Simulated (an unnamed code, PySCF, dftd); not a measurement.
System: C2H4N, charge 0, doublet. C2H4N (SMILES C1N[CH]1, doublet).
B3LYP-D3(BJ)/def2-TZVP minimum from the unnamed code:
```xyz
7

C     -0.0457    -0.3973     0.7584
N     -0.0607     0.8215     0.0893
C     -0.0971    -0.4379    -0.7019
H      0.8098     1.3463     0.0624
H     -1.0327    -0.6156    -1.2183
H      0.7108    -0.7482     1.4482
H      0.7934    -0.7221    -1.2562
```
Charge 0, spin multiplicity 2.

Quantity: enthalpy of formation at 298 K (by atomisation, with ideal-gas terms from PySCF's Hessian at B3LYP-D3(BJ)/def2-TZVP and the atoms' measured values of the G2/97 table; no spin-orbit terms), in kcal/mol. Open shells are spin-unrestricted; no spin-orbit coupling. Correlated methods leave the cores frozen. Rows without X2C or -DK are non-relativistic. CBS(X,Y): correlation extrapolated as X^-3, Hartree-Fock from the larger set. A bracket is a step between two methods taken in the basis named. The functionals are non-relativistic, so their misses hold any scalar relativity. '+ core + X2C': CCSD(T) terms for core correlation (cc-pwCVTZ) and scalar relativity (cc-pVTZ-DK). Where a partner has so few electrons that a lower coupled-cluster level is exact, that level stands in.

| level | program | enthalpy of formation at 298 K (kcal/mol) | difference against the last row |
|---|---|---|---|
| PBE-D3(BJ)/def2-TZVPD | unnamed code + dftd3 | 56.1 | -26.8 |
| PBE0/def2-TZVPD | unnamed code | 74.1 | -8.8 |
| CAM-B3LYP/def2-TZVPD | unnamed code | 78.3 | -4.6 |
| wB97X-V/def2-TZVPD | unnamed code | 78.7 | -4.2 |
| MP2/CBS(cc-pVTZ,cc-pVQZ) | unnamed code | 75.7 | -7.2 |
| CCSD/cc-pVTZ | unnamed code | 114.2 | 31.3 |
| CCSD/cc-pVQZ | unnamed code | 104.0 | 21.1 |
| CCSDT(Q)/aug-cc-pVDZ | unnamed code | 132.8 | 49.9 |
| CCSDT(Q)/cc-pVDZ | unnamed code | 139.1 | 56.2 |
| CCSD(T)/CBS(cc-pVTZ,cc-pVQZ) + [CCSDT(Q) - CCSD(T)]/cc-pVDZ + core + X2C | unnamed code | 82.9 | 0.0 |
